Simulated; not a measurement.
Input:

Input:
```yaml
crystal:
  periodic: [false, false, false]
  atoms:
    - {symbol: Na, position_ang: [-0.00000000, -0.00000000, -1.52722632]}
    - {symbol: Na, position_ang: [0.00000000, 0.00000000, 1.52722632]}
basis:
  gaussian:
    orbitals: def2-TZVP
hamiltonian:
  xc: {name: r2SCAN}
relax: {f_tol: 0.003, max_steps: 100}
```

Problem. What final total energy does it print?

Solution. -324.51083 Eh (r2SCAN/def2-TZVP). The basis has 64 functions.
